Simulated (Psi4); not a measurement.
# AlSiNH8 (SMILES [AlH3-][NH2+][SiH3]), step by step, part 3 of 3

Psi4 1.11. Earlier steps stand in the parts before.

## 6. The doublet anion: a geometry optimisation at UB3LYP/def2-SVPD (density fitting) (run 5)

The input, job.in:

```
memory 1600 MB

molecule mol {
  -1 2
  Al
  N 1 2.105336
  Si 2 1.816713 1 112.99695
  H 1 1.603664 2 98.7336 3 14.65592
  H 1 1.600175 4 116.85278 2 105.45191
  H 1 1.599844 5 117.93568 4 -148.06937
  H 2 1.021782 3 112.42089 4 -128.2571
  H 2 1.021806 7 106.19003 3 122.92027
  H 3 1.489931 2 108.73059 7 52.53236
  H 3 1.479693 9 110.46614 2 117.06168
  H 3 1.47955 10 113.33911 9 -124.67609
  units angstrom
  symmetry c1
}

set basis def2-SVPD
set reference uks
set geom_maxiter 50

energy_value, wavefunction = optimize('b3lyp', return_wfn=True)
print_variables()
```

Launch:

```console
psi4 -i job.in -o job.out -n 1
```

job.out:

```text
Psi4 1.11 release

gradient() will perform analytic gradient computation.

   => Loading Basis Set <=

    Name: DEF2-SVPD
    Role: ORBITAL
    Keyword: BASIS

         ---------------------------------------------------------
                                   SCF
                              UKS Reference
                        1 Threads,   1525 MiB Core
         ---------------------------------------------------------

  ==> Geometry <==

    Molecular point group: c1
    Full point group: C1

    Geometry (in Angstrom), charge = -1, multiplicity = 2:

       Center              X                  Y                   Z               Mass
    ------------   -----------------  -----------------  -----------------  -----------------
         AL          -0.000058673643     0.675191468410    -1.575143639689    26.981538530000
         N           -0.000058673643     0.675191468410     0.530192360311    14.003074004430
         SI          -0.000058673643    -0.997139449975     1.239949659522    27.976926534650
[... 7 lines of this table left out ...]
         H           -1.317441887918    -1.590922677345     0.922158614744     1.007825032230

  Running in c1 symmetry.

  Rotational constants: A =      0.54161  B =      0.09346  C =      0.08641 [cm^-1]
  Rotational constants: A =  16237.11793  B =   2801.87254  C =   2590.58309 [MHz]
  Nuclear repulsion =  151.611257599754026

  Charge       = -1
  Multiplicity = 2
  Electrons    = 43
  Nalpha       = 22
  Nbeta        = 21

  ==> Algorithm <==

  SCF Algorithm Type is DF.
  DIIS enabled.
  MOM disabled.
  Fractional occupation disabled.
  Guess Type is SAD.
  Energy threshold   = 1.00e-08
  Density threshold  = 1.00e-08
  Integral threshold = 1.00e-12

  ==> Primary Basis <==

  Basis Set: DEF2-SVPD
    Blend: DEF2-SVPD
    Number of shells: 60
    Number of basis functions: 132
    Number of Cartesian functions: 138
    Spherical Harmonics?: true
    Max angular momentum: 2

  ==> DFT Potential <==

   => LibXC <=

    Version 7.1.2

   => Composite Functional: B3LYP <=

    B3LYP Hyb-GGA Exchange-Correlation Functional

    Deriv               =              1
    GGA                 =           TRUE
    Meta                =          FALSE

    Exchange Hybrid     =           TRUE
    MP2 Hybrid          =          FALSE

   => Exchange Functionals <=

    0.0800   Slater exchange
    0.7200         Becke 88

   => Exact (HF) Exchange <=

    0.2000               HF

   => Correlation Functionals <=

    0.1900   Vosko, Wilk & Nusair (VWN5_RPA)
    0.8100   Lee, Yang & Parr

   => LibXC Density Thresholds  <==

    XC_HYB_GGA_XC_B3LYP:  1.00E-15

   => Molecular Quadrature <=

    Radial Scheme          =       TREUTLER
    Pruning Scheme         =           NONE
    Nuclear Scheme         =       TREUTLER

    Blocking Scheme        =         OCTREE
    BS radius alpha        =              1
    Pruning alpha          =              1
    Radial Points          =             75
    Spherical Points       =            302
    Total Points           =         238514
    Total Blocks           =           1806
    Max Points             =            256
    Max Functions          =            131
    Weights Tolerance      =       1.00E-15

   => Loading Basis Set <=

    Name: (DEF2-SVPD AUX)
    Role: JKFIT
    Keyword: DF_BASIS_SCF

  ==> Integral Setup <==

  DFHelper Memory: AOs need 0.067 GiB; user supplied 0.321 GiB.
  SCF_SUBTYPE=INCORE selected. In-core MEM_DF algorithm will be used.
  Using in-core AOs.

  ==> MemDFJK: Density-Fitted J/K Matrices <==

    J tasked:                   Yes
    K tasked:                   Yes
    wK tasked:                   No
    Memory [MiB]:               329
    Algorithm:                 Core
    Schwarz Cutoff:           1E-12
    Mask sparsity (%):       1.1708
    Fitting Condition:        1E-10

   => Auxiliary Basis Set <=

  Basis Set: (DEF2-SVPD AUX)
    Blend: DEF2-UNIVERSAL-JKFIT
    Number of shells: 149
    Number of basis functions: 477
    Number of Cartesian functions: 563
    Spherical Harmonics?: true
    Max angular momentum: 4

  Cached 100.0% of DFT collocation blocks in 0.796 [GiB].

  Minimum eigenvalue in the overlap matrix is 1.6497911774E-04.
  Reciprocal condition number of the overlap matrix is 1.7786321845E-05.
    Using symmetric orthogonalization.

  ==> Pre-Iterations <==

  SCF Guess: Superposition of Atomic Densities via on-the-fly atomic UHF (no occupation information).

   -------------------------
    Irrep   Nso     Nmo
   -------------------------
     A        132     132
   -------------------------
    Total     132     132
   -------------------------

  ==> Iterations <==

                           Total Energy        Delta E     RMS |[F,P]|

[... 8 lines left out ...]
   @DF-UKS iter   8:  -591.32629520742194   -1.30826e-05   4.65036e-06 DIIS
[... 16 lines left out ...]
   @S^2 Expected:                7.500000000E-01
[... 58 lines left out ...]
    DFT Exchange-Correlation Energy =     -40.0229066294793867
[... 152 lines left out ...]
	Measures of convergence in internal coordinates in au.
[... 152 lines left out ...]
   @DF-UKS iter   4:  -591.32928470699312   -1.92532e-05   6.02053e-06 DIIS
[... 16 lines left out ...]
   @Spin Contamination Metric:   1.013396221E-03
[... 18 lines left out ...]
    Two-Electron Energy =                 421.2195146253851021
[... 120 lines left out ...]
	                                 ==> Convergence Check <==
[... 122 lines left out ...]
   @DF-UKS iter   3:  -591.33029584007181   -7.17046e-04   3.41335e-05 DIIS
[... 8 lines left out ...]
  Energy and wave function converged.
[... 26 lines left out ...]
    One-Electron Energy =               -1122.3703441099319207
[... 73 lines left out ...]
    Weights Tolerance      =       1.00E-15
[... 158 lines left out ...]
   @DF-UKS iter   2:  -591.33061832333487   -2.10054e-05   9.28310e-05 DIIS
[... 8 lines left out ...]
   @DF-UKS iter  11:  -591.33071689391954   -3.17186e-11   6.13135e-09 DIIS
[... 26 lines left out ...]
    Nuclear Repulsion Energy =            150.1411921000396035
[... 31 lines left out ...]
 Dipole Z            :         -0.3314821            1.4419703            1.1104882
[... 205 lines left out ...]
   @DF-UKS iter   1:  -591.33107610139325   -9.13021e-03   1.16132e-04 ADIIS/DIIS
[... 8 lines left out ...]
   @DF-UKS iter  10:  -591.33139509363366   -1.21440e-09   2.88504e-08 DIIS
[... 23 lines left out ...]
  @DF-UKS Final Energy:  -591.33139509367641
[... 34 lines left out ...]
 Dipole Y            :         -0.1620271            0.0024721           -0.1595549
[... 211 lines left out ...]
   @DF-UKS iter   0:  -591.25178340285686   -5.91252e+02   4.45346e-03
[... 8 lines left out ...]
   @DF-UKS iter   9:  -591.33230960375795   -3.28180e-09   7.84926e-08 DIIS
[... 17 lines left out ...]
    Final Occupation by Irrep:
[... 40 lines left out ...]
 Dipole X            :         -0.0147696            0.0205412            0.0057716
[... 204 lines left out ...]
                           Total Energy        Delta E     RMS |[F,P]|
[... 9 lines left out ...]
   @DF-UKS iter   8:  -591.33280176793039   -3.65543e-08   2.33780e-07 DIIS
[... 16 lines left out ...]
   @S   Expected:                5.000000000E-01
[... 18 lines left out ...]
    VV10 Nonlocal Energy =                  0.0000000000000000
[... 138 lines left out ...]
    Weights Tolerance      =       1.00E-15
[... 152 lines left out ...]
   @DF-UKS iter   2:  -591.33607268031380   -6.46732e-07   6.45267e-06 DIIS
[... 16 lines left out ...]
   @S^2 Expected:                7.500000000E-01
[... 18 lines left out ...]
    DFT Exchange-Correlation Energy =     -40.0227318509267533
[... 121 lines left out ...]
	Measures of convergence in internal coordinates in au.
[... 104 lines left out ...]
   @DF-UKS iter   4:  -591.33607507325235   -3.00763e-08   3.96308e-07 DIIS
[... 16 lines left out ...]
   @S   Expected:                5.000000000E-01
[... 18 lines left out ...]
    VV10 Nonlocal Energy =                  0.0000000000000000
[... 126 lines left out ...]
	  Convergence Criteria     1.00e-06 *    3.00e-04 *             o    1.20e-03 *             o
[... 99 lines left out ...]
   @DF-UKS iter   6:  -591.33607642512368   -3.78918e-10   4.51510e-08 DIIS
[... 17 lines left out ...]
    Final Occupation by Irrep:
[... 40 lines left out ...]
 Dipole X            :          0.0075377           -0.0115105           -0.0039728
[... 193 lines left out ...]
                           Total Energy        Delta E     RMS |[F,P]|
[... 9 lines left out ...]
   @DF-UKS iter   8:  -591.33607719673478   -2.61480e-12   2.65239e-09 DIIS
[... 66 lines left out ...]
    Nuclear Repulsion Energy =            147.7118480558890212
[... 31 lines left out ...]
 Dipole Z            :         -0.2083866            1.1490243            0.9406377
[... 4 lines left out ...]
	total time  =         12 seconds =       0.20 minutes

         ------------------------------------------------------------
                                   SCF GRAD
         ------------------------------------------------------------

  ==> Geometry <==

    Molecular point group: c1
    Full point group: C1

    Geometry (in Angstrom), charge = -1, multiplicity = 2:

       Center              X                  Y                   Z               Mass
    ------------   -----------------  -----------------  -----------------  -----------------
         AL           0.000182416431     0.664260344101    -1.631458595842    26.981538530000
         N            0.000182416431     0.664260344101     0.369894652640    14.003074004430
         SI           0.000182416431    -1.030987762754     1.403395016140    27.976926534650
[... 7 lines of this table left out ...]
         H           -1.393860091106    -1.307068188513     0.818956501631     1.007825032230

  Nuclear repulsion =  147.711848055889050

   => Molecular Quadrature <=

    Radial Scheme          =       TREUTLER
    Pruning Scheme         =           NONE
    Nuclear Scheme         =       TREUTLER

    Blocking Scheme        =         OCTREE
    BS radius alpha        =              1
    Pruning alpha          =              1
    Radial Points          =             75
    Spherical Points       =            302
    Total Points           =         238585
    Total Blocks           =           1837
    Max Points             =            256
    Max Functions          =            131
    Weights Tolerance      =       1.00E-15

  -Total Gradient:
     Atom            X                  Y                   Z
    ------   -----------------  -----------------  -----------------
       1        0.000061675330    -0.000072062681     0.000043803651
       2       -0.000014293984    -0.000009092389    -0.000093336815
       3        0.000003976536     0.000046266429     0.000054052055
[... 7 lines of this table left out ...]
      11        0.000077785870    -0.000027145695    -0.000024191570

	total time  =          2 seconds =       0.03 minutes

    			-----------------------------------------

    			 OPTKING 3.0: for geometry optimizations

    			        with contributions from

    			-----------------------------------------

	                            ===> Fragment 1 <==

	 Z (Atomic Numbers)          Masses                          Geom
	      13.000000            26.981539          0.00034472  1.25527013 -3.08300993
	       7.000000            14.003074          0.00034472  1.25527013  0.69899959
	      14.000000            27.976927          0.00034472 -1.94828451  2.65203223
[... 7 lines of this table left out ...]
	       1.000000             1.007825         -2.63401383 -2.47000090  1.54760350

	 - Coordinate -           - BOHR/RAD -       - ANG/DEG -
	 R(1,2)           =         3.782010           2.001353
	 R(1,4)           =         3.051817           1.614952
	 R(1,5)           =         3.074191           1.626792
[... 42 lines of this table left out ...]
	 D(8,2,3,11)      =         1.020911          58.493872

	        --- Internal Coordinate Step in ANG or DEG, aJ/ANG or AJ/DEG ---
	-------------------------------------------------------------------------------
	           Coordinate      Previous         Force          Change          New
	           ----------      --------        ------          ------        ------
	               R(1,2)       2.00135        0.00043        0.00030       2.00165
	               R(1,4)       1.61495        0.00004       -0.00003       1.61492
	               R(1,5)       1.62679       -0.00005       -0.00018       1.62661
[... 42 lines of this table left out ...]
	          D(8,2,3,11)      58.49387       -0.00000       -0.08601      58.40787
	-------------------------------------------------------------------------------

	                                 ==> Convergence Check <==

	Measures of convergence in internal coordinates in au.

	Criteria marked as inactive (o), active & met (*), and active & unmet ( ).

	----------------------------------------------------------------------------------------------
	   Step    Total Energy     Delta E     Max Force     RMS Force      Max Disp      RMS Disp
	----------------------------------------------------------------------------------------------
	  Convergence Criteria     1.00e-06 *    3.00e-04 *             o    1.20e-03 *             o
	----------------------------------------------------------------------------------------------
	    29    -591.33607720   -7.72e-07 *    6.83e-05 *    3.15e-05 o    4.59e-03      2.02e-03 o  ~
	----------------------------------------------------------------------------------------------

Next Geometry in Ang
	Fragment 1 (Ang)

	   Al  -0.0000326226   0.6639209586  -1.6317906572
	    N  -0.0006178704   0.6646381130   0.3698609435
	   Si   0.0013391419  -1.0307114794   1.4018818168
[... 7 lines of this table left out ...]
	    H  -1.3933113219  -1.3070356211   0.8182664987

    Final optimized geometry and variables:
    Molecular point group: c1
    Full point group: C1

    Geometry (in Angstrom), charge = -1, multiplicity = 2:

    AL
    N             1    2.001353
    SI            2    1.985444      1  121.368385
    H             1    1.614952      2  108.840080      3   -3.939372
    H             1    1.626792      4  113.007462      2  115.718789
[... 5 lines of this table left out ...]
    H             3    1.536601     10  133.558762      9  176.163179

  Variable Map:
  ----------------------------------------------------------------------------
  "CURRENT ENERGY"              =>    -591.336077196735
  "CURRENT REFERENCE ENERGY"    =>    -591.336077196735
  "DD SOLVATION ENERGY"         =>       0.000000000000
  "DFT FUNCTIONAL TOTAL ENERGY" =>    -591.336077196735
  "DFT TOTAL ENERGY"            =>    -591.336077196735
  "DFT VV10 ENERGY"             =>       0.000000000000
  "DFT XC ENERGY"               =>     -40.022838491917
  "GRID ELECTRONS ALPHA"        =>      22.000004986532
  "GRID ELECTRONS BETA"         =>      21.000007176277
  "GRID ELECTRONS TOTAL"        =>      43.000012162809
  "NUCLEAR REPULSION ENERGY"    =>     147.711848055889
  "ONE-ELECTRON ENERGY"         =>   -1118.231166029855
  "OPTIMIZATION ITERATIONS"     =>      29.000000000000
  "PCM POLARIZATION ENERGY"     =>       0.000000000000
  "PE ENERGY"                   =>       0.000000000000
  "SCF ITERATION ENERGY"        =>    -591.336077196735
  "SCF ITERATIONS"              =>       8.000000000000
  "SCF TOTAL ENERGY"            =>    -591.336077196735
  "TWO-ELECTRON ENERGY"         =>     419.206079269148
  "XC GRID RADIAL POINTS"       =>      75.000000000000
  "XC GRID SPHERICAL POINTS"    =>     302.000000000000
  "XC GRID TOTAL POINTS"        =>  238585.000000000000

  Array Variable Map:
  ----------------------------------------------------------------------------
  "CURRENT DIPOLE"              =>      -0.003762490417 ... 0.940637667436 1 by 3
  "CURRENT GRADIENT"            =>       0.000061675330 ... -0.000024191570 11 by 3
  "DFT TOTAL GRADIENT"          =>       0.000061675330 ... -0.000024191570 11 by 3
  "SCF DIPOLE"                  =>      -0.003762490417 ... 0.940637667436 1 by 3
  "SCF TOTAL ENERGIES"          =>    -591.336172516919 ... -591.336077196735 1 by 9
  "SCF TOTAL GRADIENT"          =>       0.000061675330 ... -0.000024191570 11 by 3

    Psi4 run time: 0:07:52.39

[set-up sections that repeat, and orbital energies of the middle runs, are left out above]
```

The script printed:

```text
Optimizer: Optimization complete!
```

Wall time 7.9 min (1 thread of AMD EPYC 9R45 (Zen 5), shared host); peak memory 1.2 GiB.

Step by step:

```
step  energy from the first frame kept (eV)  largest force (eV/Å)
   0                                 0.0000                1.0033
   2                                -0.1092                0.3368
   4                                -0.1386                0.3328
   6                                -0.1769                0.4139
   8                                -0.1472                1.3351
  10                                -0.1933                0.9137
  12                                -0.2556                0.3046
  14                                -0.2598                0.2674
  16                                -0.2644                0.0420
  18                                -0.2650                0.0512
  20                                -0.2652                0.0351
  22                                -0.2655                0.0307
  24                                -0.2659                0.0246
  26                                -0.2660                0.0124
  28                                -0.2661                0.0054
```

After the run. Bond lengths: Al1–N2 2.001 Å, N2–Si3 1.985 Å, Al1–H4 1.615 Å, Al1–H5 1.627 Å, Al1–H6 1.626 Å, N2–H7 1.025 Å, N2–H8 1.025 Å, Si3–H9 1.522 Å, Si3–H10 1.538 Å, Si3–H11 1.537 Å. Some angles: Al1–N2–Si3 121.4°, Al1–N2–H7 108.0°, Al1–N2–H8 107.8°, Si3–N2–H7 106.5°, Si3–N2–H8 106.6°, N2–Al1–H4 108.8°, N2–Al1–H5 104.6°, N2–Al1–H6 104.8°, N2–Si3–H9 93.2°, N2–Si3–H10 87.3°.

## 7. Summary of results

This closing draws on all 3 parts.

```
                                                               quantity          value
                        run 1, B3LYP/def2-SVPD: total energy at the end  -591.34525 Eh
                                  run 1, B3LYP/def2-SVPD: dipole moment         4.96 D
                                    run 1, B3LYP/def2-SVPD: HOMO energy       -7.28 eV
                                    run 1, B3LYP/def2-SVPD: LUMO energy       -1.04 eV
                                  run 1, B3LYP/def2-SVPD: HOMO–LUMO gap        6.24 eV
                                    doublet cation, run 2: total energy  -590.98805 Eh
              doublet cation, run 2: HOMO energy (highest over α and β)      -13.11 eV
               doublet cation, run 2: LUMO energy (lowest over α and β)      -12.09 eV
                                            doublet cation, run 2: ⟨S²⟩          0.761
                         doublet cation, run 3: total energy at the end  -591.02340 Eh
              doublet cation, run 3: HOMO energy (highest over α and β)      -12.24 eV
               doublet cation, run 3: LUMO energy (lowest over α and β)       -8.88 eV
                                            doublet cation, run 3: ⟨S²⟩          0.754
                                     doublet anion, run 4: total energy  -591.32630 Eh
               doublet anion, run 4: HOMO energy (highest over α and β)        2.04 eV
                doublet anion, run 4: LUMO energy (lowest over α and β)        3.28 eV
                                             doublet anion, run 4: ⟨S²⟩          0.751
                          doublet anion, run 5: total energy at the end  -591.33608 Eh
               doublet anion, run 5: HOMO energy (highest over α and β)        1.07 eV
                doublet anion, run 5: LUMO energy (lowest over α and β)        3.06 eV
                                             doublet anion, run 5: ⟨S²⟩          0.752
 adiabatic electron affinity (to the doublet anion, no zero-point term)      -0.250 eV
adiabatic ionisation energy (to the doublet cation, no zero-point term)       8.758 eV
```

In words: The adiabatic electron affinity (to the doublet anion, no zero-point term) is −0.25 eV (−24.1 kJ/mol). A negative value puts this state of the anion above the relaxed parent: the electron is not bound at this level, and such a value depends on the basis. The adiabatic ionisation energy (to the doublet cation, no zero-point term) is 8.76 eV (202 kcal/mol). The optimisation (run 1, B3LYP/def2-SVPD) took 7 steps and changed the energy by -0.021 eV. The optimisation (doublet cation, run 3) took 23 steps and changed the energy by -0.962 eV. The HOMO (doublet anion, run 4) lies at positive energy, 2.04 eV; only total energies tell whether the electron is bound.
